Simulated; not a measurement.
Molecular dynamics of H7NSi

The input (input.yaml):

```yaml
crystal:
  periodic: [false, false, false]
  atoms:
    - { symbol: Si, position_ang: [-0.296881, 0.038217, -0.116867] }
    - { symbol: H, position_ang: [-0.012011, -0.970466, 1.561405] }
    - { symbol: H, position_ang: [0.88404, 0.814364, 0.307683] }
    - { symbol: H, position_ang: [-0.870431, 0.888311, -1.223531] }
    - { symbol: H, position_ang: [-0.11236, -1.269529, -0.774185] }
    - { symbol: "N", position_ang: [-1.814883, 0.169278, 1.002154] }
    - { symbol: H, position_ang: [-2.6779, -0.243609, 0.649311] }
    - { symbol: H, position_ang: [-2.016473, 1.093427, 1.382448] }
    - { symbol: H, position_ang: [-1.115802, -0.519995, 1.66688] }
basis:
  gaussian: { orbitals: def2-mTZVP }
hamiltonian:
  xc: b3lyp
  dispersion: d4
md:
  timestep: 0.5
  n_steps: 200
  ensemble: nve
  temperature: 300.0
  initial_velocities: maxwell_boltzmann
  seed: 9324
```

Run as:

```bash
$ dft run input.yaml --threads 1 --pin off --max-ram 2048MiB --backend cpu --events-out ev --progress --plain --runs-dir out
```

It starts at the highest image of a converged band. Of that band: Beside the main top the profile has a ripple of under 15 meV (maxima at images 4, 8), which may be a very shallow well or noise. Neighbouring images differ by up to 2.0 eV, so the band resolves the path poorly. A vibrational analysis at the climbing image gives one clearly imaginary mode, 1404i cm⁻¹: a first-order saddle point.

Output, in part (step lines, the closing report, with atoms numbered from 0):

```
md step     0: t =     0.00 fs  T =   300.0 K  F+E_penalty+E_count = -9480.78845193 eV  E_kin = 0.271446 eV  conserved = -9480.51700593 eV  (22 SCF iters)
[... lines left out ...]
Total energy: -9482.41497795 eV, -348.4723230279 hartree
Atom 0 at    -0.583926     0.170812    -0.216062 Å, force     0.257470     0.342958    -0.071977 eV/Å
Atom 1 at     6.496966    -6.365981     8.187229 Å, force     1.512671     1.121036     0.578930 eV/Å
Atom 2 at     0.350139     0.464510     0.913841 Å, force    -0.113346     0.076961    -0.228810 eV/Å
Atom 3 at    -0.392153     1.128894    -1.360851 Å, force     0.561812    -0.408121     0.011942 eV/Å
Atom 4 at    -0.237538    -1.234844    -0.629491 Å, force    -0.561252     0.326130     0.044821 eV/Å
Atom 5 at    -2.198296     0.633624     0.353697 Å, force     0.974194     1.019759     0.405731 eV/Å
Atom 6 at    -2.799907     0.804132    -0.440768 Å, force    -0.440134    -0.167790    -0.151056 eV/Å
Atom 7 at    -1.976312     1.610381     0.691649 Å, force    -0.678736    -1.189909    -0.010647 eV/Å
Atom 8 at     5.963398    -6.761427     7.983026 Å, force    -1.512678    -1.121025    -0.578934 eV/Å
Dipole moment:     0.011718     0.199476    -0.211082 e Å
```

The steps, from the saved trajectory:

| time (fs) | T (K) | potential energy less start (eV) | conserved less start (meV/atom) |
| --- | --- | --- | --- |
| 0 | 300 | 0.000 | 0.00 |
| 3 | 274 | 0.025 | 0.16 |
| 6 | 513 | -0.192 | 0.09 |
| 9 | 1029 | -0.659 | 0.09 |
| 12 | 1647 | -1.218 | 0.11 |
| 15 | 2199 | -1.721 | -0.30 |
| 18 | 2375 | -1.880 | -0.30 |
| 21 | 2237 | -1.751 | 0.23 |
| 24 | 2209 | -1.727 | 0.06 |
| 27 | 2158 | -1.681 | -0.02 |
| 30 | 2192 | -1.712 | -0.08 |
| 33 | 2246 | -1.762 | -0.12 |
| 36 | 2167 | -1.687 | 0.22 |
| 39 | 2227 | -1.745 | -0.08 |
| 42 | 2292 | -1.804 | -0.22 |
| 45 | 2260 | -1.774 | 0.00 |
| 48 | 2261 | -1.773 | 0.10 |
| 51 | 2212 | -1.729 | 0.10 |
| 54 | 2141 | -1.667 | -0.18 |
| 57 | 2093 | -1.625 | -0.27 |
| 60 | 2047 | -1.580 | 0.03 |
| 63 | 2091 | -1.617 | 0.30 |
| 66 | 2216 | -1.733 | 0.07 |
| 69 | 2321 | -1.831 | -0.29 |
| 72 | 2282 | -1.796 | -0.27 |
| 75 | 2141 | -1.665 | 0.07 |
| 78 | 2099 | -1.625 | 0.35 |
| 81 | 2182 | -1.702 | 0.11 |
| 84 | 2347 | -1.855 | -0.31 |
| 87 | 2396 | -1.899 | -0.26 |
| 90 | 2284 | -1.794 | 0.14 |
| 93 | 2198 | -1.715 | 0.25 |
| 96 | 2156 | -1.679 | 0.06 |
| 99 | 2163 | -1.688 | -0.23 |

All steps were run. The conserved energy stayed within 0.4 meV per atom of its start (net change -0.12 meV per atom), so the integration is sound. The kinetic energy rose, since the run started high on the potential surface and went downhill. It ends in pieces (H2 + H5NSi), so much of that is their flight and rotation, not heat. A run of 0.1 ps of so small a system gives no equilibrium averages. The orbitals stay closed-shell, which can raise the energy where a bond breaks towards radicals; this wasn't checked here.

Between its relaxed ends the band would form Si1–N6, H2–H9 and break Si1–H2, N6–H9. These pairs go: Si1–N6 1.89 → 1.77 Å, H2–H9 1.20 → 0.69 Å, Si1–H2 1.98 → 12.79 Å, N6–H9 1.19 → 13.40 Å. In the last frame they stand as after the step (other bonds may differ from the relaxed reactants and products). It ends as H2 + H5NSi. Pairs count as bonded within 1.25 times the sum of covalent radii (0.12 Å more for H–H).

Last frame:

```xyz
9
Properties=species:S:1:pos:R:3
Si -0.584 0.171 -0.216
H 6.497 -6.366 8.187
H 0.350 0.465 0.914
H -0.392 1.129 -1.361
H -0.237 -1.235 -0.629
N -2.198 0.634 0.354
H -2.800 0.804 -0.441
H -1.976 1.610 0.692
H 5.963 -6.761 7.983
```

The run took 6.2 min on 1 thread of Intel(R) Xeon(R) Platinum 8175M CPU @ 2.50GHz (Skylake/Cascade Lake), on a shared host, peak memory 0.13 GiB.
